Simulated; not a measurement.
Input file for the program: R-PBE0/def2-TZVPPD on C2H4 (SMILES C=C) with ghost functions, monomers drawn apart or pushed together. Files ending in .json are basis or fitting sets from the Basis Set Exchange.

Input:
```yaml
crystal:
  periodic: [false, false, false]
  atoms:
    - {symbol: C, position_ang: [-0.52051173, 0.14029092, 3.95746496]}
    - {symbol: C, position_ang: [0.52159970, -0.61366057, 3.62470504]}
    - {symbol: H, position_ang: [-0.39786172, 1.15993372, 4.30219343]}
    - {symbol: H, position_ang: [-1.53481942, -0.23676184, 3.90650978]}
    - {symbol: H, position_ang: [0.39951627, -1.63631444, 3.28877917]}
    - {symbol: H, position_ang: [1.53651350, -0.23957695, 3.68451601]}
basis:
  gaussian:
    orbitals: def2-TZVPPD.json
    ghost_atoms:
      - {symbol: F, position_ang: [-0.23388643, 0.85647079, 0.58511113]}
      - {symbol: H, position_ang: [-0.16839628, 0.55535679, 1.46867864]}
hamiltonian:
  xc: {name: PBE0}
scf: {lower_state_search: off}
```

The head of its log:

```
WARN dft: RAYON_NUM_THREADS=2 ignored (pool sized by the plan → 2); use --threads N
Functional definition: PBE0
these checks for a lower state are left out or cut short: stability, starts, cluster_reference, orbital_swaps, neighbouring_geometries, increment
integrals: 0.07 GiB planned
828 factors; their error is unknown
mean field: 0.76 GiB planned
mean field evaluation 1: about -2131.6600 eV, gradient 4.5e1 eV
mean field evaluation 2: about -2130.7162 eV, gradient 4.7e1 eV
```

Question: What total energy does the run end on?

Answer: -78.5137 hartree.
